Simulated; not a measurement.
The multiplicity was assumed; other spin states weren't computed.

B3LYP has the VWN-RPA correlation part, as in Gaussian. 

# CoH18N6 (charge +3) (charge 3, multiplicity 1)

Level of theory: the program with B3LYP-D3(BJ)/def2-TZVP // PBE-D3(BJ)/def2-SVP.

| Item | Value |
|---|---|
| HOMO | -21.78 eV |
| LUMO | -15.52 eV |
| HOMO–LUMO gap | 6.25 eV |
| vertical ionisation energy (Delta-SCF) | 22.80 eV |
| vertical electron affinity (Delta-SCF) | 13.98 eV |
| charge on the central atom (Mulliken) | 0.25 e |
| total energy | -1721.4344 Ha |
| cost | about 16 core-minutes (a rough figure) |

```xyz
25

Co    -0.0001    -0.0007    -0.0006
N      2.0326    -0.0054    -0.0470
H      2.4943    -0.2536     0.8486
H      2.4289    -0.6826    -0.7262
H      2.4679     0.8987    -0.3113
N     -2.0323    -0.0590    -0.0171
H     -2.4977     0.8331    -0.2705
H     -2.4206    -0.7423    -0.6946
H     -2.4713    -0.3234     0.8852
N     -0.0101     2.0325     0.0275
H      0.1145     2.4873    -0.8969
H     -0.8803     2.4573     0.4003
H      0.7370     2.4486     0.6155
N      0.0386    -2.0338     0.0386
H      0.1512    -2.4970    -0.8831
H      0.8119    -2.4277     0.6078
H     -0.8141    -2.4732     0.4345
N     -0.0021     0.0317     2.0326
H     -0.1230    -0.8926     2.4887
H      0.8631     0.4115     2.4615
H     -0.7555     0.6155     2.4430
N     -0.0268     0.0342    -2.0340
H     -0.8040     0.5938    -2.4338
H      0.8241     0.4389    -2.4687
H     -0.1258    -0.8895    -2.4961
```
Charge +3, spin multiplicity 1.
